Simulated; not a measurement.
Job for the program: U-BHLYP/def2-TZVPP on CN, 2S+1 = 2, a spin state set in the input, which need not be the lowest, a point of a bond scan (R = 1.165 Å).

Input:
```yaml
crystal:
  periodic: [false, false, false]
  atoms:
    - {symbol: C, position_ang: [0.00000000, 0.00000000, 0.00000000]}
    - {symbol: N, position_ang: [0.00000000, 0.00000000, 1.16470400]}
basis:
  gaussian:
    orbitals: def2-TZVPP
    pivot_positions_ang: [[0.00000000, 0.00000000, 0.00000000], [0.00000000, 0.00000000, 1.16470400]]
hamiltonian:
  xc: {name: BHLYP}
magnetization: {spin_polarized: true, initial_magnetization: 1}
output: {forces: true, orbitals: {seedname: ./end}}
```

Question: Give the final energy of this run.

Answer: -92.6891 hartree.
